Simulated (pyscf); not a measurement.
PySCF, gas phase, ωB97X-D3(BJ)/def2-SVP geometries. MP2 and CC: frozen core, UHF for open shells. ΔMP2 is the change of the MP2 total energy from the triple- to the quadruple-zeta basis.

Question: For the elementary gas-phase step `[CH3][CH2][SH]` → `[SH2]` + `[CH2]=[CH2]` (singlet surface; C–S, C–H broken, H–S formed), what barrier and reaction energy does CCSD(T)/def2-TZVPP + ΔMP2(QZVPP) give, measured from the reactant's lowest minimum found?

Answer: ΔE‡ = 3.11 eV, ΔE = +0.99 eV. Zero-point energy shifts the barrier by -0.22 eV. It is an elimination, with an imaginary mode of 1331i cm⁻¹. On the reactant side the descent stops at ethanethiol with its methyl group eclipsed, which is no separate minimum, 0.15 eV over the lowest minimum found and 3.24 eV under the saddle at ωB97X-D3(BJ). At ωB97X-D3(BJ) the barrier from the zero used here is 3.39 eV. This is the saddle that the search found; another between the same sides may lie lower. The CCSD(T) − MP2 part came from the unnamed code, without density fitting, on the same reference.
